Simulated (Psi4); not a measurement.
# [NO2]− (nitrite): a chain of runs, part 2 of 2

Psi4 1.11. The steps go on from the part before.

**3. The harmonic vibrations at M06-2X/3-21G (density fitting) (run 2)**

Contents of job.dat:

```
memory 1600 mb

molecule {
  -1 1
  O      0.410550     1.085012     0.179229
  N      0.380564    -0.237792     0.173258
  O     -0.705912    -0.775014    -0.357826
  symmetry c1
}

set t 400.0
set rotational_symmetry_number 2

result, w = frequencies("m06-2x/3-21G", return_wfn=True)
```

Started as:

```console
$ psi4 -i job.dat -o job.out -n 1
```

job.out, cut to the lines that bear on the results:

```text
[...]
  Running in c1 symmetry.
[...]
  Nuclear repulsion =   59.944656862052682
[...]
  Multiplicity = 1
[...]
  Nalpha       = 12
  Nbeta        = 12
[...]
    Number of basis functions: 27
[...]
   @DF-RKS iter   1:  -203.72889297233405   -7.35750e-01   2.12256e-02 ADIIS/DIIS
[...]
   @DF-RKS iter  10:  -203.84511381393440   -1.79057e-12   6.31654e-09 DIIS
[...]
  @DF-RKS Final Energy:  -203.84511381393440
   => Energetics <=
    Nuclear Repulsion Energy =             59.9446488515574885
    One-Electron Energy =                -406.2566581111735218
    Two-Electron Energy =                 154.0897982677034008
    DFT Exchange-Correlation Energy =     -11.6229028220217625
    Empirical Dispersion Energy =           0.0000000000000000
    VV10 Nonlocal Energy =                  0.0000000000000000
    Total Energy =                       -203.8451138139344039
[...]
 Multipole Moments:
 ------------------------------------------------------------------------------------
     Multipole            Electronic (a.u.)      Nuclear  (a.u.)        Total (a.u.)
 ------------------------------------------------------------------------------------
 L = 1.  Multiply by 2.5417464519 to convert [e a0] to [Debye]
 Dipole X            :          0.1333475           -0.0029176            0.1304299
 Dipole Y            :         -0.0885485            0.0019428           -0.0866057
 Dipole Z            :          0.0001677           -0.0000037            0.0001640
 Magnitude           :                                                    0.1565648
[...]
  -Total Gradient:
     Atom            X                  Y                   Z
    ------   -----------------  -----------------  -----------------
       1       -0.000113926386    -0.000021875242    -0.000000103069
       2       -0.000119259280     0.000164340312    -0.000000185084
       3       -0.000099088056     0.000080387271    -0.000000130631
[...]
  ==> Harmonic Vibrational Analysis <==
[...]
  Freq [cm^-1]                 703.8101           1214.4999           1231.8612
[...]
  IR activ [km/mol]            11.8138             256.0393            16.1973
[...]
  Total E_0, Enthalpy at 0 [K]                                                         -203.83793720 [Eh]
[...]
  Total H, Enthalpy at  400.00 [K]                                                     -203.83245458 [Eh]
[...]
  Total G, Gibbs energy at  400.00 [K]                                                 -203.87060181 [Eh]
[...]
```

Run time: 16 s. Hardware: 1 thread of AMD EPYC 9R45 (Zen 5), shared host; peak memory 0.33 GiB.

**4. The energy at FNO-CCSD(T)/cc-pVTZ (run 3)**

Contents of calc.py:

```python
import psi4

psi4.set_memory('1600 MB')
psi4.set_num_threads(1)
psi4.set_output_file('run.log', False)

geom = psi4.geometry("""
-1 1
O      0.77582706     2.05037552     0.33869372
N      0.71916173    -0.44936175     0.32741017
O     -1.33398035    -1.46456420    -0.67619314
units bohr
symmetry c1
""")

psi4.set_options({
    'basis': 'cc-pVTZ',
    'scf_type': 'pk',
    'freeze_core': 'true',
})

e_tot, wfn = psi4.energy('fno-ccsd(t)', molecule=geom, return_wfn=True)
print('E =', round(e_tot, 9))
```

Started as:

```console
$ python calc.py
```

run.log, cut to the lines that bear on the results:

```text
[...]
  Running in c1 symmetry.
[...]
  Nuclear repulsion =   59.944656958996703
[...]
  Multiplicity = 1
[...]
  Nalpha       = 12
  Nbeta        = 12
[...]
    Number of basis functions: 90
[...]
   @RHF iter   1:  -204.00805317751744   -1.16965e+00   6.37566e-03 DIIS/ADIIS
[...]
   @RHF iter  12:  -204.12679738691969   -7.41807e-12   5.39306e-09 DIIS
[...]
    Orbital Energies [Eh]
    ---------------------
    Doubly Occupied:
       1A    -20.307842     2A    -20.307776     3A    -15.496063
       4A     -1.205739     5A     -1.030452     6A     -0.619986
       7A     -0.395223     8A     -0.391419     9A     -0.342108
      10A     -0.197879    11A     -0.168853    12A     -0.158355
[...]
  @RHF Final Energy:  -204.12679738691969
   => Energetics <=
    Nuclear Repulsion Energy =             59.9446569589967027
    One-Electron Energy =                -406.8995199444736954
    Two-Electron Energy =                 142.8280655985573162
    Total Energy =                       -204.1267973869196908
[...]
 Multipole Moments:
 ------------------------------------------------------------------------------------
     Multipole            Electronic (a.u.)      Nuclear  (a.u.)        Total (a.u.)
 ------------------------------------------------------------------------------------
 L = 1.  Multiply by 2.5417464519 to convert [e a0] to [Debye]
 Dipole X            :          0.2683907           -0.0029176            0.2654730
 Dipole Y            :         -0.1783102            0.0019428           -0.1763674
 Dipole Z            :         -0.0000000           -0.0000000           -0.0000000
 Magnitude           :                                                    0.3187183
[...]
      * MP2 total energy:                   -204.827757324697
[...]
      * MP2 total energy:                   -204.827757324697
[...]
      * MP3 total energy:                   -204.801714090845
[...]
      * CCSD total energy:                  -204.815026293456
[...]
      * CCSD(T) total energy                -204.852015947866
[...]
```

On the terminal:

```text
E = -204.852015948
```

It took 16 s on 1 thread of AMD EPYC 9R45 (Zen 5), shared host; peak memory 0.68 GiB.

**5. Results**

This closing draws on all 2 parts.

```
                                                                         quantity             value
                                     run 1, M06-2X/3-21G: total energy at the end     -203.84511 Eh
                                                 run 1, M06-2X/3-21G: HOMO energy           0.18 eV
                                                 run 1, M06-2X/3-21G: LUMO energy           8.16 eV
       run 1, M06-2X/3-21G: HOMO–LUMO gap (to an unbound level, set by the basis)           7.98 eV
                                  run 2, M06-2X/3-21G: lowest harmonic wavenumber          704 cm⁻¹
                                 run 2, M06-2X/3-21G: highest harmonic wavenumber         1232 cm⁻¹
                                           run 2, M06-2X/3-21G: zero-point energy       18.8 kJ/mol
      run 2, M06-2X/3-21G: ideal-gas entropy at 400 K (symmetry number 2 as used)  59.8 cal/(mol K)
                                         run 3, FNO-CCSD(T)/cc-pVTZ: total energy     -204.85202 Eh
                  run 3, FNO-CCSD(T)/cc-pVTZ: HOMO energy (Hartree–Fock orbitals)          -4.31 eV
                  run 3, FNO-CCSD(T)/cc-pVTZ: LUMO energy (Hartree–Fock orbitals)           9.83 eV
run 3, FNO-CCSD(T)/cc-pVTZ: HOMO–LUMO gap (to an unbound level, set by the basis)          14.14 eV
          run 3, FNO-CCSD(T)/cc-pVTZ: correlation energy (3 core orbitals frozen)        -725.2 mEh
                                       run 3, FNO-CCSD(T)/cc-pVTZ: (T) correction        -36.99 mEh
                                        run 3, FNO-CCSD(T)/cc-pVTZ: T1 diagnostic             0.027
```

**Reading.** The optimisation (run 1, M06-2X/3-21G) took 7 steps and changed the energy by -0.552 eV. The HOMO (run 1, M06-2X/3-21G) lies at positive energy, 0.18 eV, from the functional's self-interaction, a short basis or an electron that isn't bound; only total energies against the neutral tell. All 3 modes (run 2, M06-2X/3-21G) are real, so the shape is a minimum at this level. The T1 diagnostic (run 3, FNO-CCSD(T)/cc-pVTZ) of 0.027 is above the customary mark for such species, so a single reference may not serve. The triples (run 3, FNO-CCSD(T)/cc-pVTZ) make up 5.1 % of the correlation energy.
